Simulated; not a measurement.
Relaxation of C₂H₄N₂O₂ (10 atoms, charge 0, multiplicity 1), to a largest force component of 0.02 eV/Å in at most 50 steps.

All numbers below come from RKS LDA/def2-SVP.

```xyz
10
Properties=species:S:1:pos:R:3:forces:R:3
N -0.513 -1.299 -0.183 -0.82 2.35 -3.10
C 0.194 -0.380 0.486 0.94 0.02 2.19
O 0.549 -0.898 1.642 1.51 0.37 2.17
N 0.665 0.823 0.233 -3.38 -1.18 -2.88
C 0.177 1.370 -0.959 8.27 5.85 1.60
O -0.818 1.075 -1.593 -7.14 -5.28 -0.93
H -1.001 -1.932 0.395 -0.69 -1.44 1.12
H -1.125 -0.801 -0.899 0.72 -0.68 0.51
H 1.141 -0.221 2.142 -1.11 -0.99 -1.20
H -1.496 1.139 -2.312 1.70 0.98 0.51
```

Question: Where does it end, and by what steps?

Answer: The run converged. After 20 steps the energy has fallen by 2.591 eV; H10 moved furthest, 0.45 Å. The start is strongly strained (largest force component 8 eV/Å).

```json
{"step": "0", "energy less start (eV)": "0.0000", "largest force component (eV/Å)": "8.273", "accepted": "yes"}
{"step": "1", "energy less start (eV)": "-1.2561", "largest force component (eV/Å)": "3.469", "accepted": "yes"}
{"step": "2", "energy less start (eV)": "-1.9693", "largest force component (eV/Å)": "1.633", "accepted": "yes"}
{"step": "3", "energy less start (eV)": "-2.3487", "largest force component (eV/Å)": "1.288", "accepted": "yes"}
{"step": "4", "energy less start (eV)": "-2.4960", "largest force component (eV/Å)": "1.828", "accepted": "yes"}
{"step": "5", "energy less start (eV)": "-2.5069", "largest force component (eV/Å)": "0.846", "accepted": "yes"}
{"step": "6", "energy less start (eV)": "-2.5234", "largest force component (eV/Å)": "0.993", "accepted": "yes"}
{"step": "7", "energy less start (eV)": "-2.5810", "largest force component (eV/Å)": "0.155", "accepted": "yes"}
{"step": "8", "energy less start (eV)": "-2.5837", "largest force component (eV/Å)": "0.120", "accepted": "yes"}
{"step": "9", "energy less start (eV)": "-2.5857", "largest force component (eV/Å)": "0.098", "accepted": "yes"}
{"step": "10", "energy less start (eV)": "-2.5853", "largest force component (eV/Å)": "0.135", "accepted": "no"}
{"step": "11", "energy less start (eV)": "-2.5870", "largest force component (eV/Å)": "0.057", "accepted": "yes"}
{"step": "12", "energy less start (eV)": "-2.5881", "largest force component (eV/Å)": "0.148", "accepted": "yes"}
{"step": "13", "energy less start (eV)": "-2.5832", "largest force component (eV/Å)": "0.379", "accepted": "no"}
{"step": "14", "energy less start (eV)": "-2.5879", "largest force component (eV/Å)": "0.237", "accepted": "no"}
{"step": "15", "energy less start (eV)": "-2.5894", "largest force component (eV/Å)": "0.026", "accepted": "yes"}
{"step": "16", "energy less start (eV)": "-2.5895", "largest force component (eV/Å)": "0.194", "accepted": "yes"}
{"step": "17", "energy less start (eV)": "-2.5846", "largest force component (eV/Å)": "0.356", "accepted": "no"}
{"step": "18", "energy less start (eV)": "-2.5912", "largest force component (eV/Å)": "0.029", "accepted": "yes"}
{"step": "19", "energy less start (eV)": "-2.5912", "largest force component (eV/Å)": "0.037", "accepted": "no"}
{"step": "20", "energy less start (eV)": "-2.5913", "largest force component (eV/Å)": "0.013", "accepted": "yes"}
```

```xyz
10
Properties=species:S:1:pos:R:3
N -0.748 -1.213 -0.038
C 0.114 -0.398 0.560
O 0.656 -0.869 1.671
N 0.503 0.805 0.180
C 0.097 1.485 -0.901
O -0.881 0.796 -1.572
H -0.938 -2.144 0.342
H -1.182 -0.819 -0.891
H 1.259 -0.131 1.938
H -1.108 1.362 -2.335
```

Run time: 46 s on 2 threads of Arm Neoverse N1, with other jobs on the host, peak memory 0.13 GiB.
